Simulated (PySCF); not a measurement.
**Relaxation of triplet C4**

All numbers come from PySCF, UPBE0, basis C def2-TZVP (no relativity, density fitting). A (50,194) grid was used.

A start displaced from a saddle point along its imaginary mode, of D2d symmetry, held to at least that symmetry:

```xyz
4
charge 0 multiplicity 3, angstrom
C     0.7268    0.7268   -0.1200
C    -0.7268    0.7268    0.1200
C    -0.7268   -0.7268   -0.1200
C     0.7268   -0.7268    0.1200
```

What does it relax to?

It ends at D2d with C–C 1.430 Å (×4), C–C 1.937 Å (×2); C–C–C 47.4° (×8), C–C–C 85.3° (×4). A frequency run shows a minimum. Other isomers or separated fragments may lie lower.

How much energy is released, and in how many steps?

38.4 kJ/mol in 5 steps.

At this level a broken-symmetry Ms = 0 minimum of D2h symmetry lies 112 kJ/mol below this structure.

Timing: 3 timed runs behind this (inputs of 4 atoms) took 9.4 to 40 s of wall time each, on 4 threads of Arm Neoverse V1. The hosts were shared with other jobs, which can slow a run.
